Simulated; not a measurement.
Job for the program: R-wB97X-V/def2-TZVPPD on HCl (SMILES Cl) with ghost functions, monomers drawn apart or pushed together. Files ending in .json are basis or fitting sets from the Basis Set Exchange.

Input:
```yaml
crystal:
  periodic: [false, false, false]
  atoms:
    - {symbol: Cl, position_ang: [-0.23466976, 0.31584645, -0.70187454]}
    - {symbol: H, position_ang: [-0.51165338, 0.48619689, 0.55671537]}
basis:
  gaussian:
    orbitals: def2-TZVPPD.json
    ghost_atoms:
      - {symbol: S, position_ang: [-0.96609577, 0.63884328, 3.26037202]}
      - {symbol: H, position_ang: [0.32790261, 0.40429462, 3.53464211]}
      - {symbol: H, position_ang: [-1.28064919, -0.66566708, 3.32344396]}
hamiltonian:
  xc: {name: wB97X-V}
scf: {lower_state_search: off}
```

The log:

```
WARN dft: RAYON_NUM_THREADS=1 ignored (pool sized by the plan → 1); use --threads N
Functional definition: wB97X-V
these checks for a lower state are left out or cut short: stability, starts, cluster_reference, orbital_swaps, neighbouring_geometries, increment
integrals: 0.08 GiB planned
805 factors; their error is unknown
integrals: 0.11 GiB planned
191 factors; integrals over basis functions are off by at most 7.4e-5 eV
mean field: 0.61 GiB planned
mean field evaluation 1: about -12537.2941 eV, gradient 1.0e1 eV
mean field evaluation 2: about -12537.5381 eV, gradient 6.9e0 eV
mean field evaluation 4: about -12537.6200 eV, gradient 1.8e-1 eV
mean field evaluation 8: about -12537.6422 eV, gradient 2.4e-2 eV
mean field -12537.64224846 eV, -460.7498543119 hartree, gradient 2.0e-6 eV, S^2 0.000000; 0 other end points of the search recorded, 0 dependent functions left out
reference -12537.64224624 eV, -460.7498542301 hartree; 9, 9 occupied and 144, 144 virtual orbitals, 805 factors
Total energy: -12537.64224624 eV, -460.7498542301 hartree
Checks for a lower state left out: stability, starts, cluster_reference, orbital_swaps, neighbouring_geometries, increment
```

The calculation finished and met its thresholds.

Cost: roughly 3 core-seconds.
